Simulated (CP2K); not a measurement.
**BSiH2Cl (SMILES B[Si]Cl) at GFN0-xTB**

Aim: the energy change on altering one bond length of BSiH2Cl at GFN0-xTB, from 2 runs. 

The calculation is run with CP2K 2026.2.

6 further runs of the same task are left out: 1 that didn't finish, 5 set aside as unsound or not needed.

## 1. The structure to begin with

BSiH2Cl: 5 atoms, total charge 0, spin state triplet. As SMILES, `B[Si]Cl`. Geometry: relaxed at GFN2-xTB.

Bond lengths: B1–Si2 1.886 Å, Si2–Cl3 2.073 Å, B1–H4 1.174 Å, B1–H5 1.171 Å. Angles: B1–Si2–Cl3 123.8°, Si2–B1–H4 119.9°, Si2–B1–H5 120.3°, H4–B1–H5 119.8°.

## 2. A single-point energy at GFN0-xTB

Input file calc.inp:

```
&FORCE_EVAL
 METHOD QS
 &DFT
  MULTIPLICITY 3
  SPIN_POLARIZED T
  &QS
   METHOD XTB
   EPS_DEFAULT 1.0E-10
   &XTB
    GFN_TYPE 0
    CHECK_ATOMIC_CHARGES F
   &END XTB
  &END QS
  ! isolated system
  &POISSON
   PERIODIC NONE
   POISSON_SOLVER ANALYTIC
  &END POISSON
  ! self-consistent field
  &SCF
   SCF_GUESS ATOMIC
   EPS_SCF 1.0E-07
   MAX_SCF 150
   ADDED_MOS 8
   &DIAGONALIZATION
    ALGORITHM STANDARD
   &END DIAGONALIZATION
   &MIXING
    METHOD DIRECT_P_MIXING
    ALPHA 0.4
   &END MIXING
  &END SCF
  &PRINT
   &MOMENTS
    PERIODIC F
    REFERENCE COM
    MAX_MOMENT 1
   &END MOMENTS
   &MO ON
    ENERGIES T
    OCCUPATION_NUMBERS T
    NDIGITS 6
    &EACH
     QS_SCF 0
    &END EACH
    ADD_LAST NUMERIC
   &END MO
   &HIRSHFELD OFF
   &END HIRSHFELD
  &END PRINT
 &END DFT
 ! structure
 &SUBSYS
  ! box in angstrom
  &CELL
   ABC 20.1 18.5 17.6
   PERIODIC NONE
  &END CELL
  &COORD
   B     -0.674100     0.367960    -0.302510
   Si     0.334580    -1.081930     0.357550
   Cl     2.311390    -0.930270     0.961480
   H     -0.184480     1.431210    -0.387430
   H     -1.787390     0.213030    -0.629090
  &END COORD
  &TOPOLOGY
   &CENTER_COORDINATES
   &END CENTER_COORDINATES
  &END TOPOLOGY
 &END SUBSYS
&END FORCE_EVAL

&GLOBAL
 PROJECT calc
 RUN_TYPE ENERGY
 PRINT_LEVEL MEDIUM
&END GLOBAL
```

The run is started by

```
$ OMP_NUM_THREADS=1 cp2k.psmp -i calc.inp > calc.out 2>&1
```

What it wrote:

```text
CP2K| version string:                                       CP2K version 2026.2
[...]
 GLOBAL| Method name                                                        CP2K
[...]
 GLOBAL| Run type                                                         ENERGY
[...]
                             - Atoms:                                          5
[...]
                             - Spherical basis functions:                     26
[...]
 Number of electrons:                                                          9
[...]
 TB_DIPOLE| Moment [Debye]         -2.42693796      -0.38460268      -0.69469726
 TB_DIPOLE| Derivative [a.u.]       0.00000000       0.00000000       0.00000000
[...]
 ENERGY| Total FORCE_EVAL ( QS ) energy [hartree]             -8.385496060430228
[...]
```

Wall time 0.4 s (1 thread of Arm Neoverse N1, shared host); peak memory 0.14 GiB.

## 3. The distorted shape at the same level

Input file gas.inp:

```
&force_eval
  method Quickstep
  &dft
    multiplicity 3
    uks T
    &qs
      method XTB
      eps_default 1.0E-10
      &xtb
        gfn_type 0
        check_atomic_charges F
      &end xtb
    &end qs
    ! isolated system
    &poisson
      periodic NONE
      poisson_solver ANALYTIC
    &end poisson
    ! SCF settings
    &scf
      scf_guess ATOMIC
      eps_scf 1.0E-07
      max_scf 150
      added_mos 8
      &diagonalization
        algorithm STANDARD
      &end diagonalization
      &mixing
        method DIRECT_P_MIXING
        alpha 0.4
      &end mixing
    &end scf
    ! extra output
    &print
      &moments
        periodic F
        reference COM
        max_moment 1
      &end moments
      &mo ON
        energies T
        occupation_numbers T
        ndigits 6
        &each
          qs_scf 0
        &end each
        add_last NUMERIC
      &end mo
      &hirshfeld OFF
      &end hirshfeld
    &end print
  &end dft
  ! atoms, cell and kinds
  &subsys
    &cell
      abc 20.7 19.4 18
      periodic NONE
    &end cell
    &coord
      B     -1.279319     1.237910    -0.698553
      Si     0.334580    -1.081930     0.357550
      Cl     2.311390    -0.930270     0.961480
      H     -0.789699     2.301160    -0.783473
      H     -2.392609     1.082980    -1.025133
    &end coord
    &topology
      &center_coordinates
      &end center_coordinates
    &end topology
  &end subsys
&end force_eval
&global
  project gas
  run_type ENERGY
  print_level MEDIUM
&end global
```

The run is started by

```
$ OMP_NUM_THREADS=1 cp2k.psmp -i gas.inp > gas.out 2>&1
```

What it wrote:

```text
CP2K| version string:                                       CP2K version 2026.2
[...]
 GLOBAL| Method name                                                        CP2K
[...]
 GLOBAL| Run type                                                         ENERGY
[...]
                             - Atoms:                                          5
[...]
                             - Spherical basis functions:                     26
[...]
 Number of electrons:                                                          9
[...]
 TB_DIPOLE| Moment [Debye]         -6.17764099       4.75233020      -3.09063167
 TB_DIPOLE| Derivative [a.u.]       0.00000000       0.00000000       0.00000000
[...]
 ENERGY| Total FORCE_EVAL ( QS ) energy [hartree]             -8.334513880108469
[...]
```

Run time: 0.4 s. Hardware: 1 thread of Arm Neoverse N1, shared host; peak memory 0.14 GiB.

## 4. Summary of results

At GFN0-xTB:

| quantity | value |
| --- | --- |
| first shape: total energy | -8.38550 Eh |
| first shape: dipole moment (from atomic charges alone) | 2.55 D |
| first shape: HOMO energy (highest over α and β) | -8.74 eV |
| first shape: dispersion energy | -2.60 kJ/mol |
| distorted shape: total energy | -8.33451 Eh |
| distorted shape: dipole moment (from atomic charges alone) | 8.38 D |
| distorted shape: HOMO energy (highest over α and β) | -8.37 eV |
| distorted shape: dispersion energy | -2.70 kJ/mol |
| energy change with the B1–Si2 bond stretched from 1.886 to 3.017 Å | 1.387 eV |

In words: With the B1–Si2 bond stretched from 1.886 to 3.017 Å the energy rises by 1.39 eV (134 kJ/mol). The first shape isn't relaxed at this level, so the change isn't measured from a minimum. The dipole (first shape) comes from point charges on the atoms alone, without atomic dipoles, so it is partial. The dipole (distorted shape) comes from point charges on the atoms alone, without atomic dipoles, so it is partial.
